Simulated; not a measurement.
Born–Oppenheimer molecular dynamics of C2H4Cl2 (8 atoms, charge 0, multiplicity 1). It starts at the highest image of a converged band. Of that band: Neighbouring images differ by up to 1.5 eV, so the band resolves the path poorly. A vibrational analysis at the climbing image gives one clearly imaginary mode, 1413i cm⁻¹: a first-order saddle point.

Method: RKS PBE0-D4/def2-SVP.

- ensemble: NVE (velocity Verlet)
- time step: 0.5 fs
- steps asked: 200
- starting velocities drawn for: 300 K
- seed: 9507

First frame:

```xyz
8
Properties=species:S:1:pos:R:3
Cl -1.638 -0.906 1.312
C -0.322 0.465 -0.518
Cl -0.842 -0.107 -2.007
H -0.920 1.282 -0.108
C 0.833 -0.026 0.117
H 1.313 0.668 0.816
H 1.492 -0.676 -0.465
H 0.084 -0.698 0.853
```

How far do the bonds stretch over the last three quarters of this one trajectory? (Pairs bonded in most of those frames.)


```json
{"bond": "Cl1–H8", "mean (Å)": "1.366", "spread (Å)": "0.159", "shortest": "1.11", "longest": "1.61"}
{"bond": "C2–Cl3", "mean (Å)": "1.725", "spread (Å)": "0.037", "shortest": "1.65", "longest": "1.79"}
{"bond": "C2–H4", "mean (Å)": "1.096", "spread (Å)": "0.022", "shortest": "1.06", "longest": "1.13"}
{"bond": "C2–C5", "mean (Å)": "1.338", "spread (Å)": "0.029", "shortest": "1.29", "longest": "1.38"}
{"bond": "C5–H6", "mean (Å)": "1.098", "spread (Å)": "0.021", "shortest": "1.06", "longest": "1.13"}
{"bond": "C5–H7", "mean (Å)": "1.099", "spread (Å)": "0.034", "shortest": "1.05", "longest": "1.15"}
```

Mean temperature of the second half: 1570 K. The conserved energy stayed within 1.3 meV per atom of its start (net change 0.31 meV per atom), so the integration is sound. The system heated up, since it started high on the potential surface and ran downhill. A run of 0.1 ps of so small a system gives no equilibrium averages. The orbitals stay closed-shell, which can raise the energy where a bond breaks towards radicals; this wasn't checked here.

The run took 5.5 min on 2 threads of Arm Neoverse V1 (shared host), peak memory 0.16 GiB.
